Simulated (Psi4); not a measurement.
# CCl2 (SMILES Cl[C]Cl): HF/CBS (density fitting, extrapolation scf/cc-pv[dt]z)

Aim: the vertical ionisation energy of CCl2 at HF/CBS (density fitting, extrapolation scf/cc-pv[dt]z), from 2 runs. The job is set up through a Python script.

Program for the calculation: Psi4 1.11.

1 further run of the same task is left out (set aside as unsound or not needed).

### Step 1. The molecule

CCl2: 3 atoms, total charge 0, spin state singlet. As SMILES, `Cl[C]Cl`. Geometry: relaxed at PBE0-D4/def2-TZVP.

Bond lengths: Cl1–C2 1.708 Å, C2–Cl3 1.708 Å. Angles: Cl1–C2–Cl3 109.5°.

### Step 2. The energy at HF/CBS (density fitting, extrapolation scf/cc-pv[dt]z)

Contents of run.py:

```python
import psi4

psi4.set_memory(1600000000)
psi4.set_num_threads(1)
psi4.core.set_output_file('psi4.out', False)

m = psi4.geometry("""
0 1
Cl     1.236700    -0.329300     0.644300
C     -0.231600    -0.585100    -0.189800
Cl    -1.005100     0.914500    -0.454500
units angstrom
symmetry c1
""")

psi4.set_options({
    'scf_type': 'df',
    'freeze_core': True,
})

e, wfn = psi4.energy("scf/cc-pv[dt]z", molecule=m, return_wfn=True)
print(f'scf/cc-pv[dt]z energy: {e:.10f} Eh')
```

On the command line:

```bash
python run.py
```

psi4.out:

```text
[...]
  Running in c1 symmetry.
[...]
  Nuclear repulsion =  118.034069031944654
[...]
  Multiplicity = 1
[...]
  Nalpha       = 20
  Nbeta        = 20
[...]
    Number of basis functions: 98
[...]
   @DF-RHF iter   1:  -956.77517339353381   -2.88137e-01   2.23866e-03 DIIS/ADIIS
[...]
   @DF-RHF iter   9:  -956.76304451449244   -5.76347e-09   1.72051e-07 DIIS
[...]
    Orbital Energies [Eh]
    ---------------------
    Doubly Occupied:
       1A   -104.877713     2A   -104.877706     3A    -11.408761
       4A    -10.606344     5A    -10.606307     6A     -8.073496
       7A     -8.073489     8A     -8.070545     9A     -8.070537
      10A     -8.069660    11A     -8.069653    12A     -1.235428
      13A     -1.132906    14A     -0.808081    15A     -0.619638
      16A     -0.585537    17A     -0.557944    18A     -0.486257
      19A     -0.469849    20A     -0.398973
[...]
  @DF-RHF Final Energy:  -956.76304451449244
   => Energetics <=
    Nuclear Repulsion Energy =            118.0340690319446537
    One-Electron Energy =               -1555.3966021621977234
    Two-Electron Energy =                 480.5994886157605492
    Total Energy =                       -956.7630445144925488
[...]
 Multipole Moments:
 ------------------------------------------------------------------------------------
     Multipole            Electronic (a.u.)      Nuclear  (a.u.)        Total (a.u.)
 ------------------------------------------------------------------------------------
 L = 1.  Multiply by 2.5417464519 to convert [e a0] to [Debye]
 Dipole X            :          0.2942006           -0.1183992            0.1758015
 Dipole Y            :          0.5871643           -0.2363729            0.3507914
 Dipole Z            :          0.0000000            0.0000000            0.0000000
 Magnitude           :                                                    0.3923783
[...]
```

On the terminal:

```text
scf/cc-pv[dt]z energy: -956.8169831558 Eh
```

It took 6.3 s on 1 thread of Intel Xeon Platinum 8259CL at 2.50GHz (Skylake/Cascade Lake), shared host; peak memory 0.3 GiB.

### Step 3. The doublet cation, same level

Contents of ccl2.py:

```python
import psi4

psi4.set_memory('1600 MB')
psi4.set_num_threads(1)
psi4.set_output_file('psi4.out', False)

m = psi4.geometry("""
1 2
Cl     2.33702430    -0.62228681     1.21755054
C     -0.43766057    -1.10567876    -0.35867002
Cl    -1.89936373     1.72815454    -0.85888052
units bohr
symmetry c1
""")

psi4.set_options({
    'reference': 'uhf',
    'scf_type': 'df',
    'freeze_core': True,
})

energy_value = psi4.energy("scf/cc-pv[dt]z")
print(f'total energy {energy_value:.8f} hartree = {energy_value * 27.211386:.5f} eV')
```

On the command line:

```bash
python ccl2.py
```

psi4.out:

```text
[...]
  Running in c1 symmetry.
[...]
  Nuclear repulsion =  118.034069041060604
[...]
  Multiplicity = 2
[...]
  Nalpha       = 20
  Nbeta        = 19
[...]
    Number of basis functions: 98
[...]
   @DF-UHF iter   1:  -956.35321583197072    1.33820e-01   4.09039e-03 ADIIS/DIIS
[...]
   @DF-UHF iter  12:  -956.41995913652795   -1.33360e-08   4.10850e-07 DIIS
[...]
   @S^2 Observed:                7.725003471E-01
[...]
    Orbital Energies [Eh]
    ---------------------
    Alpha Occupied:
       1A   -105.168734     2A   -105.168727     3A    -11.781990
       4A    -10.892970     5A    -10.892930     6A     -8.362968
       7A     -8.362960     8A     -8.355500     9A     -8.355492
      10A     -8.355064    11A     -8.355055    12A     -1.523951
      13A     -1.408789    14A     -1.121801    15A     -0.910446
      16A     -0.910364    17A     -0.826925    18A     -0.747591
      19A     -0.732957    20A     -0.732265
    Alpha Virtual:
      21A     -0.281099    22A     -0.088452    23A     -0.062853
      24A      0.298661    25A      0.324812    26A      0.376601
[...]
  @DF-UHF Final Energy:  -956.41995913652795
   => Energetics <=
    Nuclear Repulsion Energy =            118.0340690410606044
    One-Electron Energy =               -1544.0230497454963370
    Two-Electron Energy =                 469.5690215679078392
    Total Energy =                       -956.4199591365279502
  UHF NO Occupations:
  HONO-2 :   18  A 1.9970406
  HONO-1 :   19  A 1.9949213
[...]
 Multipole Moments:
 ------------------------------------------------------------------------------------
     Multipole            Electronic (a.u.)      Nuclear  (a.u.)        Total (a.u.)
 ------------------------------------------------------------------------------------
 L = 1.  Multiply by 2.5417464519 to convert [e a0] to [Debye]
 Dipole X            :         -0.0641163           -0.1183992           -0.1825155
 Dipole Y            :         -0.1281342           -0.2363729           -0.3645071
 Dipole Z            :          0.0000000            0.0000000            0.0000000
 Magnitude           :                                                    0.4076485
[...]
```

The script printed:

```text
total energy -956.47929979 hartree = -26027.12743 eV
```

It took 6.3 s on 1 thread of Intel Xeon Platinum 8259CL at 2.50GHz (Skylake/Cascade Lake), shared host; peak memory 0.3 GiB.

### Step 4. What came out

Level: HF/CBS (density fitting, extrapolation scf/cc-pv[dt]z).

| quantity | value |
| --- | --- |
| singlet CCl2: total energy | -956.81698 Eh |
| doublet cation: total energy | -956.47930 Eh |
| doublet cation: ⟨S²⟩ of the reference determinant | 0.772 |
| vertical ionisation energy (to the doublet cation) | 9.189 eV |

**Reading.** The vertical ionisation energy comes to 9.19 eV (212 kcal/mol).
